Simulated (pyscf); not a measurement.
## Routes from germane (GeH₄) + hydrogen chloride (HCl)

The steps listed break two or three bonds and form two; in row 2 HCl gives up its hydrogen and takes another from germane. Each was searched with GFN2-xTB (tblite) first. PySCF, gas phase, ωB97X-D3(BJ)/def2-SVP geometries. Energies: ωB97M-D3(BJ)/def2-TZVP, eV, from the separated reactants, singlet surface; ΔG‡ with ideal gas, 1 atm, RRHO with modes under 100 cm⁻¹ raised to 100, one conformer, R ln 2 for chiral ones without a mode under 150 cm⁻¹.

| products | type | ΔE‡ | ΔE | ΔG‡ 298 K | ΔG‡ 900 K | ν‡ (cm⁻¹) |
|---|---|---|---|---|---|---|
| Cl–GeH₃ + H₂ | four-centre exchange | 1.80 | -0.50 | 2.11 | 2.79 | 1103i |
| GeH₂ [singlet] + HCl + H₂ | multi-bond step | 2.43 | +1.87 | 2.65 | 3.29 | 1293i |

Row 2: On the product side the descent ends in a bound adduct, 0.43 eV under the separated species and 0.85 eV under the saddle at ωB97X-D3(BJ)/def2-TZVP. 

Plain bond fissions and candidates not yet searched are not listed, and one of them may be faster. Each barrier is that of the saddle found; lower ones may exist. Elements up to Kr have no core potential and no relativistic terms here.
